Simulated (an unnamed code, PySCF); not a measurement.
This unnamed-code input computes a SVWN5/def2-TZVPD energy:

Unnamed-code input:
```yaml
crystal:
  periodic: [false, false, false]
  atoms:
    - {symbol: C, position_ang: [0.00521638, -0.17027709, -0.33328643]}
    - {symbol: C, position_ang: [-0.01052946, 0.18692732, 0.99931659]}
    - {symbol: F, position_ang: [1.10857734, -0.14681244, -1.04645536]}
    - {symbol: F, position_ang: [-1.08739666, -0.18149448, -1.06310615]}
    - {symbol: N, position_ang: [-0.02267823, 0.40783727, 2.14141037]}
basis:
  gaussian:
    orbitals: def2-TZVPD
hamiltonian:
  xc: {name: SVWN5}
magnetization: {spin_polarized: true, initial_magnetization: 1}
output: {forces: true}
```

Write an input for the same energy in PySCF and say what it gives.


```python
from pyscf import gto, scf, dft

mol = gto.M(
    atom='''
    C     0.00521638   -0.17027709   -0.33328643
    C    -0.01052946    0.18692732    0.99931659
    F     1.10857734   -0.14681244   -1.04645536
    F    -1.08739666   -0.18149448   -1.06310615
    N    -0.02267823    0.40783727    2.14141037
    ''',
    basis='def2-tzvpd',
    charge=0,
    spin=1,
    verbose=4,
)

mf = dft.UKS(mol, xc='svwn').density_fit(auxbasis='def2-universal-jkfit')
mf.grids.level = 3
mf.conv_tol = 1e-9
mf.max_cycle = 100
mf.max_memory = 1500
mf.kernel()
if not mf.converged:
    mf = mf.newton()
    mf.kernel(mf.make_rdm1())
for _ in range(2):
    mo, _, stable, _ = mf.stability(return_status=True)
    if stable:
        break
    mf.kernel(mf.make_rdm1(mo, mf.mo_occ))
mf.analyze()
```
It gives -328.31854 Eh, and the unnamed code -328.31848 Eh, a difference of 0.06 mEh, from the treatment of integrals and grids.

It need not be the lowest isomer of its formula.
